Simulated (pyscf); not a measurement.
cyclic H₄O₃Si₂ (SMILES O[SiH]1O[SiH2]O1) + hydrogen (H₂) → HO–SiH₂–O–SiH₂–OH, a concerted two-bond exchange (singlet surface; O–Si, H–H broken, H–O, H–Si formed). Single points on ωB97X-D3(BJ)/def2-SVP structures (PySCF, gas phase). Energies in kcal/mol from the separated reactants.

Small-basis levels: PySCF, no dispersion term, spherical d functions. AM1 to PM7: differences of heats of formation from MOPAC. Cost: rough CPU time at the saddle relative to B3LYP/6-31G*, from one job on a shared machine.

| level | barrier | reaction energy | cost |
|---|---|---|---|
| HF/3-21G | 56.8 | -22.1 | 0.07 |
| MP2/6-31G* | (withheld) | +0.1 | 0.2 |
| SVWN5/6-31G* | 35.2 | -7.3 | 1 |
| PBE/6-31G* | 46.2 | -2.9 | 1 |
| B3LYP/6-31G* | (withheld) | -4.5 | 1 |
| M06-2X/6-31G* | 53.0 | -4.4 | 3 |
| PBE/def2-SVP | 37.6 | -9.8 | 2 |
| B3LYP/def2-SVP | 44.7 | -11.6 | 1 |
| PM3 | 77.6 | +20.1 | – |
| ωB97M-D3(BJ)/def2-TZVP | (withheld) | -5.5 | – |

Some entries are withheld; supply them.


- MP2/6-31G*, barrier: 61.7
- B3LYP/6-31G*, barrier: 53.6
- ωB97M-D3(BJ)/def2-TZVP, barrier: 48.6

Against the last row the barrier runs from -13.4 (SVWN5/6-31G*) to +29.0 kcal/mol (PM3). ωB97M-D3(BJ)/def2-TZVP has limits of its own. On the reactant side the descent ends in the ring and H₂ side by side, 0.4 kcal/mol over the separated species and 49.1 kcal/mol under the saddle at ωB97X-D3(BJ)/def2-TZVP. cyclic H₄O₃Si₂ (SMILES O[SiH]1O[SiH2]O1) is a four-membered Si–O–Si–O ring, held by its Si–O bonds; the short Si–Si distance across it is not a bond. One saddle was located; it need not be the lowest between these sides.
